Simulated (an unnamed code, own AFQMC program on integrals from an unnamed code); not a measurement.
Where AFQMC and coupled cluster stand for CH$_{6}$ClGaOSi, singlet

```yaml
atoms:
  - { symbol: C, position_ang: [-1.1430, 1.7627, 0.2701] }
  - { symbol: Ga, position_ang: [0.1872, 0.8977, -0.8538] }
  - { symbol: Cl, position_ang: [1.0544, 1.8330, -2.5815] }
  - { symbol: O, position_ang: [0.8382, -0.7299, -0.5832] }
  - { symbol: Si, position_ang: [0.8292, -2.0883, 0.3541] }
  - { symbol: H, position_ang: [-0.6530, 2.5416, 0.8744] }
  - { symbol: H, position_ang: [-1.9070, 2.2463, -0.3555] }
  - { symbol: H, position_ang: [-1.6194, 1.0359, 0.9428] }
  - { symbol: H, position_ang: [-0.2014, -1.9906, 1.4400] }
  - { symbol: H, position_ang: [2.1648, -2.2799, 0.9956] }
  - { symbol: H, position_ang: [0.5155, -3.2854, -0.4821] }
```

Basis def2-SVP. Only valence electrons are correlated. Integrals, coupled cluster, full CI and functionals: unnamed code; the random walks run on the same integrals in our own AFQMC program. ph-AFQMC/CISD is guided by a CISD state made of CCSD amplitudes; releasing the constraint for a short imaginary time cuts its bias at the price of noise, slowly where states lie close. Uncertainties: one standard error, sampling alone. No spin–orbit coupling.

Determinant: RHF, the one that the program's search chose, which needn't be the lowest solution. The geometry is a PBE0/def2-SVP stationary point of this or a neighbouring charge and spin state.

No full CI on the walks' own integrals is used here. The released AFQMC energy serves as the reference, which it does only where one determinant dominates, the energy is flat over the last release times and near the phaseless one (40 meV or 2 meV an electron, half that with transition metals). On small molecules, where full CI could be run and the noise was under 10 meV, such values lay within 10 meV of it in 19 cases of 20, a flattering rate, since the rule was set on those same cases; what remains of the bias isn't in the error bar.

Cautions: no relativity below Rb; no spin-orbit coupling; inner d shell frozen; the released value is read at 0.90 1/Eh with a noise of 14 meV, more than in the cases checked (meV from the phaseless value at times in 1/Eh: 10 ± 9 at 0.21, 11 ± 6 at 0.42, 22 ± 11 at 0.63, 33 ± 14 at 0.90).

```
T1 diagnostic                               : 0.0122
weight of the determinant in the CISD state : 0.783
size of the correlated space                : 30 electrons in 100 orbitals
```

```
  level  correlation energy (eV)
    MP2                 -16.9645
   CCSD                 -18.4454
CCSD(T)                 -18.8898
```

(1) Estimate where AFQMC with the constraint released lies against CCSD(T) on the same integrals.

(1) 2.44 ± 0.53 mEh below CCSD(T).

Reference: AFQMC with the constraint released, correlation energy -18.956 ± 0.014 eV.

| level | E − E(reference) (mEh) | share of correlation (%) |
| --- | --- | --- |
| CCSD(T) | 2.44 ± 0.53 | 99.65 |
| ph-AFQMC/CISD | -1.20 ± 0.62 | 100.17 |

Released energies are given only where the last usable release times agree within the noise; a slower fall can still hide under it.

Wall times with 11 atoms in the input: CCSD(T)/def2-SVP in the unnamed code, 2.9 s on one NVIDIA H100 GPU, with one thread of AMD EPYC 7R13 (Zen 3). Each time covers all that its run computed. The hosts and some GPUs were shared, so the times are rough. The unnamed code was a development build.
